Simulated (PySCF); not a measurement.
Bonds broken one at a time in the series allyl-X. Gas-phase values, no solvent. One relaxed conformer stands for each flexible species; it need not be the lowest. Strings in code marks are SMILES.

These are PBE-D3(BJ)/def2-TZVP // PBE0-D4/def2-TZVP run with PySCF 2.14.0 values and carry that method's errors. 

A: radical fragment (`[CH2]OC`)
B: radical fragment (`[C]#C`)
C: radical fragment (`[CH2]C`)
D: radical fragment (`[CH2]N`)

### Question
Pick the species with the lowest highest occupied spin orbital.

### Answer
B (-7.34 eV); next is C (-4.54 eV).
